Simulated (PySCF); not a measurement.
isobutene (C4H8), singlet, at a GFN2-xTB geometry. Base run: DF-BLYP/def2-SVP run with PySCF.

PySCF was given this input:
```python
from pyscf import gto, scf, dft

mol = gto.Mole()
mol.atom = '''
    C    -0.003583   -0.007268    1.449531
    C    -0.000314   -0.000637    0.127043
    H    -0.002796    0.903902    2.023744
    H    -0.007186   -0.924151    2.014567
    C     0.004712    1.267277   -0.672192
    H     0.005227    2.140049   -0.024851
    H     0.885835    1.305480   -1.312337
    H    -0.873056    1.309725   -1.316663
    C    -0.001358   -1.260473   -0.684882
    H    -0.005051   -2.139692   -0.046336
    H    -0.879304   -1.292232   -1.329725
    H     0.879587   -1.296478   -1.325398
'''
mol.basis = 'def2-svp'
mol.charge = 0
mol.spin = 0
mol.verbose = 4
mol.build()

mf = dft.RKS(mol)
mf.xc = 'blyp'
mf = mf.density_fit(auxbasis='def2-universal-jkfit')
mf.kernel()
mf.analyze()
```

Each row names what was changed in the base input (with any setting that the change needs).

```
change                                                            ΔE vs base (kcal/mol)  <S^2>  SCF cycles        outcome
----------------------------------------------------------------  ---------------------  -----  ----------  -------------
base                                                                              0.000  0.000           9      converged
charge = 1; multiplicity = 2                                                      209.3  0.751          10      converged
reference = unrestricted                                                          0.000  0.000          10      converged
charge = -1; multiplicity = 2                                                         -      -          50  not converged
charge = 2; multiplicity = 1                                                        ___  0.000          13      converged
charge = 0; multiplicity = 3                                                        ___    ___          10      converged
charge = -1; multiplicity = 2; reference = restricted open-shell                      -      -          50  not converged
charge = 1; multiplicity = 2; reference = restricted open-shell                   209.8  0.750          10      converged
charge = 0; multiplicity = 5                                                      315.4  6.004          14      converged
charge = 1; multiplicity = 4                                                      360.1  3.754          11      converged
```

### Question
Complete the blanks.

### Answer

- charge = 2; multiplicity = 1, ΔE vs base (kcal/mol): 600.7
- charge = 0; multiplicity = 3, ΔE vs base (kcal/mol): 106.7
- charge = 0; multiplicity = 3, <S^2>: 2.005

Open shells are given as the SCF converged; they aren't shown to be the lowest states, and a large step between rows can be another state.

All states are at the same geometry, so the differences are vertical. Another spin state of an ion may lie lower. Anions depend strongly on diffuse functions, and one that lies above the neutral species isn't bound at this level. A row whose <S^2> is well above S(S+1) is a mixture of spin states.
